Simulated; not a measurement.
fcc Pb, treated with PBE (plane waves, PAW).

A relaxed, unreconstructed slab of the (221) face has 18 atoms, two equal faces of 38.133 Å² each and an energy of -214314.0067 eV. A bulk cell of 18 atoms with the same orientation and in-plane k mesh has -214315.4849 eV. Energies are extrapolated to zero smearing.

Settings: plane-wave cutoff 500 eV, 6×16×1 k mesh (along the axes of the cell as run), Fermi–Dirac smearing 0.1 eV, scalar-relativistic PAW data made under PBE.

Worked out: γ = (E_slab − N E_bulk per atom)/2A = [-214314.0067 − 18 × (-214315.4849/18)]/(2 × 38.133) = 0.0194 eV/Å². With 16.022 J/m² per eV/Å² this is 0.31 J/m², or 0.74 eV per surface cell and face.

The program is a first-principles code.
